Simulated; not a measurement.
Born–Oppenheimer molecular dynamics of F2H2Si (5 atoms, charge 0, multiplicity 1). It starts from a relaxed structure.

All numbers below come from RKS r2SCANh/def2-SVP.

- ensemble: NVE (velocity Verlet)
- time step: 1 fs
- steps asked: 250
- starting velocities drawn for: 400 K
- seed: 911808

First frame:

```xyz
5
Properties=species:S:1:pos:R:3
Si -0.025 0.000 -0.017
F 0.001 0.000 1.592
F 1.501 0.000 -0.529
H -0.676 1.242 -0.478
H -0.676 -1.242 -0.478
```

Problem. What does the run give?

Solution. All steps were run.

```json
{
 "steps done": "250",
 "time covered": "250 fs",
 "mean temperature over the second half": "199 K",
 "spread of the potential energy over the second half": "4.7 meV per atom",
 "mean potential energy of the second half above the start": "15.9 meV per atom"
}
```

The conserved energy stayed within 0.68 meV per atom of its start (net change 0.32 meV per atom), so the integration is sound. Over the second half the temperature averaged 0.50 of the 400 K drawn at the start: a run that starts near a minimum puts about half its kinetic energy into the potential. A run of 0.25 ps of so small a system gives no equilibrium averages.

Problem. What happens to the structure?

Solution. The same pairs are bonded in the first frame and the last. Pairs count as bonded within 1.25 times the sum of covalent radii (0.12 Å more for H–H). Another seed would give other details.

Problem. How do temperature and energy run in time?

Solution. 
| time (fs) | T (K) | potential energy less start (eV) | conserved less start (meV/atom) |
| --- | --- | --- | --- |
| 0 | 400 | 0.000 | 0.00 |
| 21 | 284 | 0.046 | 0.17 |
| 42 | 243 | 0.061 | 0.14 |
| 63 | 150 | 0.099 | 0.40 |
| 84 | 116 | 0.112 | 0.44 |
| 105 | 70 | 0.131 | 0.56 |
| 126 | 87 | 0.125 | 0.65 |
| 147 | 123 | 0.110 | 0.55 |
| 168 | 198 | 0.081 | 0.47 |
| 189 | 191 | 0.083 | 0.42 |
| 210 | 256 | 0.057 | 0.19 |
| 231 | 260 | 0.055 | 0.22 |

Run time: 8.5 min on 1 thread of Arm Neoverse V1, with other jobs on the host, peak memory 0.11 GiB.
